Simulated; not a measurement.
This geometry of C4H11NO (17 atoms, charge 0, multiplicity 1) is a first-order saddle point.

Computed with RKS PBE-D4/STO-3G.

```xyz
17
Properties=species:S:1:pos:R:3
C -0.095 -2.178 -0.467
C 0.971 -1.144 -0.008
C 0.344 0.182 0.587
O 1.301 0.984 1.350
N -0.175 1.031 -0.581
C -1.116 2.117 -0.047
H 0.392 -3.107 -0.817
H -0.708 -1.782 -1.300
H -0.773 -2.436 0.368
H 1.632 -0.876 -0.858
H 1.604 -1.598 0.782
H -0.451 -0.097 1.334
H 1.905 1.320 0.575
H -0.803 0.367 -1.133
H -2.139 2.010 -0.464
H -1.178 2.090 1.061
H -0.730 3.117 -0.340
```

(1) Which two structures does it join? (They come from a converged band through this point; their orientation in space is the band's.)

(2) How far does it lie above each of them?

Answers

(1) No bond is made or broken. The dihedral C3–N5–C6–H15 goes from 179 to -58°. The two ends are copies of one structure, up to a mirror image or an exchange of like atoms.

Image 0:

```xyz
17
Properties=species:S:1:pos:R:3
C -0.098 -2.184 -0.376
C 0.987 -1.122 -0.041
C 0.388 0.221 0.543
O 1.392 1.068 1.190
N -0.235 1.018 -0.616
C -1.161 2.069 -0.024
H 0.375 -3.123 -0.723
H -0.775 -1.830 -1.177
H -0.709 -2.414 0.518
H 1.579 -0.884 -0.948
H 1.682 -1.536 0.719
H -0.346 -0.030 1.359
H 1.931 1.368 0.354
H -0.889 0.323 -1.101
H -1.608 2.657 -0.851
H -1.983 1.653 0.606
H -0.550 2.744 0.608
```

Image 10:

```xyz
17
Properties=species:S:1:pos:R:3
C -0.100 -2.163 -0.480
C 0.967 -1.141 0.004
C 0.341 0.191 0.585
O 1.299 0.990 1.353
N -0.163 1.046 -0.590
C -1.119 2.092 -0.039
H 0.386 -3.096 -0.821
H -0.689 -1.760 -1.326
H -0.798 -2.416 0.340
H 1.650 -0.880 -0.831
H 1.577 -1.602 0.808
H -0.466 -0.077 1.322
H 1.916 1.310 0.581
H -0.785 0.385 -1.158
H -1.996 1.670 0.507
H -0.551 2.735 0.664
H -1.488 2.716 -0.879
```

(2) 12.7 kJ/mol above the first and 12.7 kJ/mol above the second. This is the barrier of this one path; another mechanism may lie lower. Limits of this set-up: minimal basis.

Time of the run: 5.4 min on 1 thread of Arm Neoverse V1, with other jobs on the host, peak memory 0.21 GiB.
